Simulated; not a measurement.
Species: HS, charge 0, doublet. HS (SMILES [SH], doublet).
wB97X-D3(BJ)/def2-SVP geometry:
```xyz
2

S      0.0000     0.0000    -0.0795
H      0.0000     0.0000     1.2713
```
Charge 0, spin multiplicity 2.

Hartree-Fock and CCSD correlation energies in hartree. Radicals and triplets start from unrestricted determinants; spin-orbit coupling is neglected. Correlated methods leave the cores frozen. No relativity.

```csv
basis,X,E(HF),"E(corr, CCSD)"
cc-pV(T+d)Z,3,-398.10602,-0.17671
cc-pV(Q+d)Z,4,-398.10978,-0.18829
cc-pV(5+d)Z,5,-398.11047,withheld
```

Task: Fit E(corr) = E∞ + A/X³ to X = 3 and 4, predict X = 5, and compare with the run.

Result: A = (-0.17671 - (-0.18829))/(1/27 - 1/64) = 0.5408; E∞ = -0.18829 - A/64 = -0.19674; at X = 5, E∞ + A/125 = -0.19241. The run gave -0.19204, 0.37 mEh above the prediction. The same form on X = 4 and 5 gives E∞ = -0.19597, 0.77 mEh above the first estimate.
